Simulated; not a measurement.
`FCC1CC1`, relaxed with RKS PBE-D4/def2-SVP from a rough embedded geometry. The force threshold is 0.03 eV/Å; the program also tests the step.

Charge 0, multiplicity 1.

Start:

```xyz
12

F     1.546    0.179   -1.804
C     0.341    0.567   -1.317
C     0.410    0.358    0.141
C     0.053   -1.049    0.785
C    -0.864    0.101    0.958
H     0.138    1.633   -1.538
H    -0.443   -0.054   -1.795
H     1.143    0.920    0.649
H    -0.212   -1.843    0.025
H     0.684   -1.369    1.561
H    -1.826    0.042    0.396
H    -0.967    0.514    1.939
```

Q: By how much does the energy fall, and how many steps does the optimiser take? (Estimate.)

A: the program gave: 30.63 kJ/mol, in 4 steps.

Q: Which bonds change most? (Best estimate.)

A: Computed: C3–C4 from 1.587 to 1.510 Å; C4–H10 from 1.050 to 1.101 Å; C3–H8 from 1.054 to 1.104 Å; F1–C2 from 1.357 to 1.391 Å.

Q: Give the relaxed structure. (Estimate.)

A: the program gave:
```xyz
12

F     1.520    0.141   -1.914
C     0.343    0.560   -1.304
C     0.391    0.333    0.181
C     0.100   -1.037    0.745
C    -0.896    0.081    0.936
H     0.197    1.640   -1.536
H    -0.509   -0.006   -1.750
H     1.160    0.928    0.702
H    -0.153   -1.840    0.034
H     0.687   -1.374    1.613
H    -1.834    0.042    0.358
H    -1.007    0.531    1.934
```
